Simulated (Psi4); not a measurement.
# C3H5Cl (SMILES C=CCCl): wB97X-V/def2-SVP

Aim: the vertical singlet–triplet gap of C3H5Cl at wB97X-V/def2-SVP, from 2 runs. Input form: a Python script.

Program for the calculation: Psi4 1.11.

1 further run of the same task is left out (set aside as unsound or not needed).

## (1) Starting point

C3H5Cl has 9 atoms, charge 0, and is taken as a singlet. As SMILES, `C=CCCl`. The shape is that of a PBE0-D4/def2-TZVP optimisation. This is one conformer, not always the lowest.

Bond lengths: C1–C2 1.325 Å, C2–C3 1.483 Å, C3–Cl4 1.795 Å, C1–H5 1.083 Å, C1–H6 1.085 Å, C2–H7 1.087 Å, C3–H8 1.089 Å, C3–H9 1.090 Å. Some angles: C1–C2–C3 123.4°, C2–C3–Cl4 111.0°, C1–C2–H7 120.5°, C3–C2–H7 116.1°, C2–C1–H5 121.5°, C2–C1–H6 121.4°, C2–C3–H8 111.7°, C2–C3–H9 111.8°, Cl4–C3–H8 107.1°, Cl4–C3–H9 105.6°.

## (2) The energy at wB97X-V/def2-SVP

File calc.py:

```python
import psi4

psi4.set_memory('2200 MB')
psi4.set_num_threads(1)
psi4.core.set_output_file('run.log', False)

m = psi4.geometry("""
0 1
C
C 1 1.324778
C 2 1.482932 1 123.41001
Cl 3 1.794919 2 110.99622 1 119.62299
H 1 1.083395 2 121.49536 3 178.76563
H 1 1.085459 5 117.0714 2 179.93069
H 2 1.086534 1 120.45211 5 -0.88651
H 3 1.089021 2 111.74377 7 179.86947
H 3 1.090472 8 109.33257 2 124.3481
units angstrom
symmetry c1
""")

psi4.set_options({
    'basis': 'def2-SVP',
    'puream': True,
    'e_convergence': 1e-09,
    'd_convergence': 1e-08,
    'scf_type': 'pk',
    'dft_radial_points': 99,
    'dft_spherical_points': 590,
})

result = psi4.energy('wb97x-v')
print(f'total energy {result:.8f} hartree = {result * 27.211386:.5f} eV')
```

Started as:

```
$ python calc.py
```

run.log:

```text
[...]
  Running in c1 symmetry.
[...]
  Nuclear repulsion =  144.034798455812563
[...]
  Multiplicity = 1
[...]
  Nalpha       = 20
  Nbeta        = 20
[...]
    Number of basis functions: 85
[...]
   @RKS iter   1:  -577.06618320006032   -4.39967e-01   4.82900e-03 ADIIS/DIIS
[...]
   @RKS iter  12:  -577.16571273707814   -2.04636e-12   3.33760e-09 DIIS
[...]
    Orbital Energies [Eh]
    ---------------------
    Doubly Occupied:
       1A   -101.473055     2A    -10.342537     3A    -10.299474
       4A    -10.292518     5A     -9.538214     6A     -7.300751
       7A     -7.289876     8A     -7.289631     9A     -0.989536
      10A     -0.906434    11A     -0.792685    12A     -0.688606
      13A     -0.605603    14A     -0.565132    15A     -0.542952
      16A     -0.503108    17A     -0.475681    18A     -0.400442
      19A     -0.391829    20A     -0.374141
[...]
  @RKS Final Energy:  -577.16571273707814
   => Energetics <=
    Nuclear Repulsion Energy =            144.0347984558125631
    One-Electron Energy =               -1077.6009503639900231
    Two-Electron Energy =                 389.9049730025199096
    DFT Exchange-Correlation Energy =     -33.6649585056135123
    Empirical Dispersion Energy =           0.0000000000000000
    VV10 Nonlocal Energy =                  0.1604246741929973
    Total Energy =                       -577.1657127370781382
[...]
 Multipole Moments:
 ------------------------------------------------------------------------------------
     Multipole            Electronic (a.u.)      Nuclear  (a.u.)        Total (a.u.)
 ------------------------------------------------------------------------------------
 L = 1.  Multiply by 2.5417464519 to convert [e a0] to [Debye]
 Dipole X            :          4.0237446           -4.6199491           -0.5962045
 Dipole Y            :         -1.9748616            2.0384599            0.0635983
 Dipole Z            :          5.5497717           -5.9999131           -0.4501415
 Magnitude           :                                                    0.7497546
[...]
```

Standard output:

```text
total energy -577.16571274 hartree = -15705.47900 eV
```

Run time: 4.2 min. Hardware: 1 thread of Intel Xeon Platinum 8259CL at 2.50GHz (Skylake/Cascade Lake), shared host; peak memory 1.4 GiB.

## (3) The triplet, same level

File c3h5cl.xyz:

```xyz
9
C3H5Cl
C     -0.295350     1.315190    -0.447700
C      0.370210     0.171280    -0.388240
C      0.080190    -0.891510     0.604460
Cl    -0.392790    -2.419870    -0.209260
H     -0.044240     2.079040    -1.173800
H     -1.115830     1.528620     0.230150
H      1.180420    -0.031190    -1.083310
H     -0.740340    -0.613990     1.264520
H      0.957740    -1.137570     1.203200
```

File run.py:

```python
import psi4

psi4.set_memory('2200 MB')
psi4.set_num_threads(1)
psi4.set_output_file('psi4.out', False)

with open('c3h5cl.xyz') as f:
    atoms = ''.join(f.readlines()[2:])
mol = psi4.geometry('0 3\n' + atoms + 'symmetry c1')

psi4.set_options({
    'reference': 'uks',
    'puream': True,
    'e_convergence': 1e-09,
    'd_convergence': 1e-08,
    'scf_type': 'pk',
    'dft_radial_points': 99,
    'dft_spherical_points': 590,
    'maxiter': 100,
})

e = psi4.energy('wb97x-v/def2-SVP', molecule=mol)
print(f'wb97x-v/def2-SVP energy: {e:.10f} Eh')
```

Started as:

```
$ python run.py
```

psi4.out:

```text
[...]
  Running in c1 symmetry.
[...]
  Nuclear repulsion =  144.034804861349699
[...]
  Multiplicity = 3
[...]
  Nalpha       = 21
  Nbeta        = 19
[...]
    Number of basis functions: 85
[...]
   @UKS iter   1:  -576.58410894426333    4.21082e-02   8.26555e-03 DIIS/ADIIS
[...]
   @UKS iter  17:  -576.99802452502786   -7.84439e-12   7.55203e-09 DIIS
[...]
   @S^2 Observed:                2.006330332E+00
[...]
    Orbital Energies [Eh]
    ---------------------
    Alpha Occupied:
       1A   -101.468735     2A    -10.340210     3A    -10.296558
       4A    -10.292556     5A     -9.534228     6A     -7.297313
       7A     -7.285972     8A     -7.285540     9A     -0.994741
      10A     -0.931674    11A     -0.801229    12A     -0.699917
      13A     -0.614147    14A     -0.572465    15A     -0.554136
      16A     -0.511843    17A     -0.478978    18A     -0.447652
      19A     -0.394032    20A     -0.390511    21A     -0.210280
    Alpha Virtual:
      22A      0.138933    23A      0.166114    24A      0.177181
      25A      0.189189    26A      0.221791    27A      0.237102
[...]
  @UKS Final Energy:  -576.99802452502786
   => Energetics <=
    Nuclear Repulsion Energy =            144.0348048613496985
    One-Electron Energy =               -1077.4186133764983424
    Two-Electron Energy =                 389.9265180461694627
    DFT Exchange-Correlation Energy =     -33.7012869342362222
    Empirical Dispersion Energy =           0.0000000000000000
    VV10 Nonlocal Energy =                  0.1605528781874812
    Total Energy =                       -576.9980245250279722
[...]
 Multipole Moments:
 ------------------------------------------------------------------------------------
     Multipole            Electronic (a.u.)      Nuclear  (a.u.)        Total (a.u.)
 ------------------------------------------------------------------------------------
 L = 1.  Multiply by 2.5417464519 to convert [e a0] to [Debye]
 Dipole X            :         -0.9390620            1.1598562            0.2207942
 Dipole Y            :         -6.9907214            7.6797477            0.6890263
 Dipole Z            :         -0.7958558            1.0837024            0.2878466
 Magnitude           :                                                    0.7786932
[...]
```

Standard output:

```text
wb97x-v/def2-SVP energy: -576.9980245250 Eh
```

It took 6 min on 1 thread of Intel Xeon Platinum 8259CL at 2.50GHz (Skylake/Cascade Lake), shared host; peak memory 1.4 GiB.

## (4) What came out

Level: wB97X-V/def2-SVP.

| quantity | value |
| --- | --- |
| singlet: total energy | -577.16571 Eh |
| singlet: dipole moment | 1.91 D |
| singlet: HOMO energy | -10.18 eV |
| singlet: LUMO energy | 2.17 eV |
| singlet: HOMO–LUMO gap | 12.35 eV |
| triplet: total energy | -576.99802 Eh |
| triplet: dipole moment | 1.98 D |
| triplet: HOMO energy (highest over α and β) | -5.72 eV |
| triplet: LUMO energy (lowest over α and β) | -2.25 eV |
| triplet: ⟨S²⟩ | 2.006 |
| vertical energy of the triplet above the singlet | 4.563 eV |

At this shape the triplet lies 4.56 eV (105 kcal/mol) above the singlet.
